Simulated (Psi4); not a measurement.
# wB97M-V/def2-TZVP (sweep point 3) run of H2SO2 (SMILES O=[SH2]=O)

Aim: the vertical singlet–triplet gap of H2SO2 at wB97M-V/def2-TZVP (sweep point 3), from 2 runs. 

The results are computed with Psi4 1.11.

### 1 Starting point

The species is H2SO2 (5 atoms), meant as a singlet with charge 0. SMILES: `O=[SH2]=O`. Geometry: relaxed at GFN2-xTB.

Bond lengths: O1–S2 1.425 Å, S2–O3 1.425 Å, S2–H4 1.399 Å, S2–H5 1.399 Å. Angles: O1–S2–O3 121.4°, O1–S2–H4 107.9°, O1–S2–H5 107.9°, O3–S2–H4 107.9°, O3–S2–H5 107.9°, H4–S2–H5 102.1°.

### 2 The energy at wB97M-V/def2-TZVP (sweep point 3)

Contents of calc.py:

```python
import psi4

psi4.set_memory(1600000000)
psi4.set_num_threads(1)
psi4.core.set_output_file('run.log', False)

molecule = psi4.geometry("""
0 1
O     -0.986390     0.275820     1.043450
S      0.013430    -0.014140     0.070290
O      1.269430    -0.576280     0.440760
H     -0.558620    -0.842170    -0.901330
H      0.262150     1.156770    -0.653170
symmetry c1
""")

psi4.set_options({
    'basis': 'def2-TZVP',
    'puream': True,
    'scf_type': 'pk',
    'dft_radial_points': 99,
    'dft_spherical_points': 590,
})

energy_value, wavefunction = psi4.energy('WB97M-V', return_wfn=True)
print(f'total energy {energy_value:.8f} hartree = {energy_value * 27.211386:.5f} eV')
for k, v in sorted(psi4.core.scalar_variables().items()):
    print(f'{k:45s} {v:18.10f}')
```

Command:

```bash
$ python calc.py
```

run.log:

```text
[...]
  Running in c1 symmetry.
[...]
  Nuclear repulsion =  128.453435721943805
[...]
  Multiplicity = 1
[...]
  Nalpha       = 17
  Nbeta        = 17
[...]
    Number of basis functions: 111
[...]
   @RKS iter   1:  -549.51581466516620    4.78348e-01   7.79534e-03 DIIS/ADIIS
[...]
   @RKS iter   8:  -549.79925754619558   -9.65294e-08   5.06763e-07 DIIS
[...]
    Orbital Energies [Eh]
    ---------------------
    Doubly Occupied:
       1A    -89.395498     2A    -19.347442     3A    -19.347423
       4A     -8.297206     5A     -6.206649     6A     -6.206073
       7A     -6.205113     8A     -1.266304     9A     -1.163374
      10A     -0.826015    11A     -0.675239    12A     -0.622024
      13A     -0.579334    14A     -0.471986    15A     -0.465058
      16A     -0.445675    17A     -0.427296
[...]
  @RKS Final Energy:  -549.79925754619558
   => Energetics <=
    Nuclear Repulsion Energy =            128.4534357219438050
    One-Electron Energy =               -1012.0801865402924022
    Two-Electron Energy =                 366.5201759556667298
    DFT Exchange-Correlation Energy =     -32.8319010374143261
    Empirical Dispersion Energy =           0.0000000000000000
    VV10 Nonlocal Energy =                  0.1392183539005843
    Total Energy =                       -549.7992575461955767
[...]
 Multipole Moments:
 ------------------------------------------------------------------------------------
     Multipole            Electronic (a.u.)      Nuclear  (a.u.)        Total (a.u.)
 ------------------------------------------------------------------------------------
 L = 1.  Multiply by 2.5417464519 to convert [e a0] to [Debye]
 Dipole X            :          0.1698895           -0.4111230           -0.2412335
 Dipole Y            :         -0.1798121            0.4362153            0.2564032
 Dipole Z            :          0.8903917           -2.1556109           -1.2652191
 Magnitude           :                                                    1.3132843
[...]
```

Standard output:

```text
total energy -549.79925755 hartree = -14960.79982 eV
CURRENT ENERGY                                   -549.7992575462
CURRENT REFERENCE ENERGY                         -549.7992575462
DD SOLVATION ENERGY                                 0.0000000000
DFT FUNCTIONAL TOTAL ENERGY                      -549.7992575462
DFT TOTAL ENERGY                                 -549.7992575462
DFT VV10 ENERGY                                     0.1392183539
DFT XC ENERGY                                     -32.8319010374
GRID ELECTRONS ALPHA                               16.9999999437
GRID ELECTRONS BETA                                16.9999999437
GRID ELECTRONS TOTAL                               33.9999998874
NUCLEAR REPULSION ENERGY                          128.4534357219
ONE-ELECTRON ENERGY                             -1012.0801865403
PCM POLARIZATION ENERGY                             0.0000000000
PE ENERGY                                           0.0000000000
SCF ITERATION ENERGY                             -549.7992575462
SCF ITERATIONS                                      8.0000000000
SCF TOTAL ENERGY                                 -549.7992575462
TWO-ELECTRON ENERGY                               366.5201759557
XC GRID RADIAL POINTS                              99.0000000000
XC GRID SPHERICAL POINTS                          590.0000000000
XC GRID TOTAL POINTS                           278258.0000000000
```

It took 1.7 min on 1 thread of Intel Xeon Platinum 8375C at 2.90GHz (Ice Lake), shared host; peak memory 0.78 GiB.

### 3 The triplet

Contents of h2o2s.py:

```python
import psi4

psi4.set_memory(1600000000)
psi4.set_num_threads(1)
psi4.set_output_file('psi4.out', False)

geom = psi4.geometry("""
0 3
O     -0.986390     0.275820     1.043450
S      0.013430    -0.014140     0.070290
O      1.269430    -0.576280     0.440760
H     -0.558620    -0.842170    -0.901330
H      0.262150     1.156770    -0.653170
symmetry c1
""")

options = {'basis': 'def2-TZVP', 'reference': 'uks', 'puream': True, 'scf_type': 'pk', 'dft_radial_points': 99, 'dft_spherical_points': 590, 'maxiter': 150}
psi4.set_options(options)

result = psi4.energy("wb97m-v")
print('E =', round(result, 9))
for k, v in sorted(psi4.core.scalar_variables().items()):
    print(f'{k:45s} {v:18.10f}')
```

Command:

```bash
$ python h2o2s.py
```

psi4.out:

```text
[...]
  Running in c1 symmetry.
[...]
  Nuclear repulsion =  128.453435721943805
[...]
  Multiplicity = 3
[...]
  Nalpha       = 18
  Nbeta        = 16
[...]
    Number of basis functions: 111
[...]
   @UKS iter   1:  -549.24587297089386    7.48289e-01   7.33794e-03 DIIS/ADIIS
[...]
   @UKS iter  18:  -549.54636060422467   -1.11339e-08   1.48985e-07 DIIS
[...]
   @S^2 Observed:                2.009426237E+00
[...]
    Orbital Energies [Eh]
    ---------------------
    Alpha Occupied:
       1A    -89.384271     2A    -19.422801     3A    -19.422786
       4A     -8.299419     5A     -6.208763     6A     -6.206168
       7A     -6.206125     8A     -1.324469     9A     -1.228076
      10A     -0.869351    11A     -0.724488    12A     -0.676487
      13A     -0.637442    14A     -0.541614    15A     -0.532247
      16A     -0.507573    17A     -0.494402    18A     -0.182370
    Alpha Virtual:
      19A      0.073757    20A      0.076435    21A      0.098421
      22A      0.244345    23A      0.280255    24A      0.312710
      25A      0.328313    26A      0.375085    27A      0.419669
[...]
  @UKS Final Energy:  -549.54636060422467
   => Energetics <=
    Nuclear Repulsion Energy =            128.4534357219438050
    One-Electron Energy =               -1010.7309846556793218
    Two-Electron Energy =                 365.3749981332674679
    DFT Exchange-Correlation Energy =     -32.7825943804333235
    Empirical Dispersion Energy =           0.0000000000000000
    VV10 Nonlocal Energy =                  0.1387845766766681
    Total Energy =                       -549.5463606042246738
[...]
 Multipole Moments:
 ------------------------------------------------------------------------------------
     Multipole            Electronic (a.u.)      Nuclear  (a.u.)        Total (a.u.)
 ------------------------------------------------------------------------------------
 L = 1.  Multiply by 2.5417464519 to convert [e a0] to [Debye]
 Dipole X            :          0.3328730           -0.4111230           -0.0782500
 Dipole Y            :         -0.3511923            0.4362153            0.0850230
 Dipole Z            :          1.7426885           -2.1556109           -0.4129224
 Magnitude           :                                                    0.4287854
[...]
```

On the terminal:

```text
E = -549.546360604
CURRENT ENERGY                                   -549.5463606042
CURRENT REFERENCE ENERGY                         -549.5463606042
DD SOLVATION ENERGY                                 0.0000000000
DFT FUNCTIONAL TOTAL ENERGY                      -549.5463606042
DFT TOTAL ENERGY                                 -549.5463606042
DFT VV10 ENERGY                                     0.1387845767
DFT XC ENERGY                                     -32.7825943804
GRID ELECTRONS ALPHA                               17.9999998440
GRID ELECTRONS BETA                                15.9999999915
GRID ELECTRONS TOTAL                               33.9999998355
NUCLEAR REPULSION ENERGY                          128.4534357219
ONE-ELECTRON ENERGY                             -1010.7309846557
PCM POLARIZATION ENERGY                             0.0000000000
PE ENERGY                                           0.0000000000
SCF ITERATION ENERGY                             -549.5463606042
SCF ITERATIONS                                     18.0000000000
SCF TOTAL ENERGY                                 -549.5463606042
TWO-ELECTRON ENERGY                               365.3749981333
XC GRID RADIAL POINTS                              99.0000000000
XC GRID SPHERICAL POINTS                          590.0000000000
XC GRID TOTAL POINTS                           278258.0000000000
```

Run time: 3.3 min. Hardware: 1 thread of Intel Xeon Platinum 8375C at 2.90GHz (Ice Lake), shared host; peak memory 0.78 GiB.

### 4 Outcome

At wB97M-V/def2-TZVP (sweep point 3):

```
                                        quantity          value
                           singlet: total energy  -549.79926 Eh
                          singlet: dipole moment         3.34 D
                            singlet: HOMO energy      -11.63 eV
                            singlet: LUMO energy        1.40 eV
                          singlet: HOMO–LUMO gap       13.02 eV
                           triplet: total energy  -549.54636 Eh
                          triplet: dipole moment         1.09 D
     triplet: HOMO energy (highest over α and β)       -4.96 eV
                                   triplet: ⟨S²⟩          2.009
vertical energy of the triplet above the singlet       6.882 eV
```

At this shape the triplet lies 6.88 eV (159 kcal/mol) above the singlet.
